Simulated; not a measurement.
## Relaxing Be₃Ir

Computed with an electronic-structure code, DFT PBE, scalar-relativistic, plane waves, PAW. Cutoff 420 eV, Γ-centred k mesh, Gaussian smearing, no spin polarisation in the final step.

The start puts Be₃Ir on the sites of a reported Cu3Pd cell (P4/mmm, No. 123), with Ir in place of Pd, Be in place of Cu, at a guessed volume.

```yaml
crystal:
  lattice:
    - [3.36724, 0.00000, 0.00000]
    - [0.00000, 3.36724, 0.00000]
    - [0.00000, 0.00000, 3.33263]
  atoms:
    - { symbol: Be, position: [0.00000, 0.50000, 0.50000] }
    - { symbol: Be, position: [0.50000, 0.00000, 0.50000] }
    - { symbol: Be, position: [0.50000, 0.50000, 0.00000] }
    - { symbol: Ir, position: [0.00000, 0.00000, 0.00000] }
```

Cell and atoms relax at zero pressure; the relaxation can't lower the symmetry of the start. After a coarse first stage the cell is made exact in the group found at 0.06 Å.

Energies over the elements count from the elements' standard structures at the same level, with no empirical corrections.

(1) Which crystal results?

(2) What are its volume, energy, density and gap?

Results:

(1) It ends in Pm-3m (No. 221). The result has the Cu3Au (L1_2) structure. Conventional cell: a = 3.398 Å. Be is coordinated by 4 Ir at 2.40 Å and 8 Be at 2.40 Å; Ir has 12 Be at 2.40 Å.

```xyz
4
Lattice="3.3978 0.0000 0.0000 0.0000 3.3978 0.0000 0.0000 0.0000 3.3978" Properties=species:S:1:pos:R:3 pbc="T T T"
Be    0.0000    1.6989    1.6989
Be    1.6989    0.0000    1.6989
Be    1.6989    1.6989    0.0000
Ir    0.0000    0.0000    0.0000
```

(2) The volume per atom is 9.81 Å³ and the density is 9.28 g/cm³. The energy over the elements is -0.35 eV/atom and the gap on the 14×14×14 mesh is 0 eV (a metal).

The final run used a 14×14×14 mesh on its 4-atom cell and 0.10 eV smearing. For metals, differences of a few meV/atom aren't resolved. Spin–orbit coupling is left out. Symmetry constrained the relaxation, so the result can be a saddle point.

Cost: 3 runs of about 0.27 core-minutes in all, on Intel Xeon Platinum 8488C (Sapphire Rapids) (shared hosts).